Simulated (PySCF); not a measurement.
Method: PBE-D3(BJ)/def2-TZVP // PBE0-D3(BJ)/def2-TZVP (PySCF). Isolated molecules, 0 K electronic values unless said otherwise. One relaxed conformer stands for a flexible species; it need not be the lowest. Delta-SCF ions had no search for a lower state. 

Reference species (SMILES): `C=C=C` (neutral, multiplicity 1).

```json
{
 "S1 oscillator strength": "0.000",
 "vertical ionisation energy (Delta-SCF)": "10.03 eV"
}
```

Changed species: `C(=C)=CCF` (X = fluoromethyl; the reference has X = H).

Task: What does the change do to the S1 oscillator strength and vertical ionisation energy (Delta-SCF)?

Result: the S1 oscillator strength stays essentially unchanged; the vertical ionisation energy (Delta-SCF) falls by 0.17 eV, to 9.86 eV.
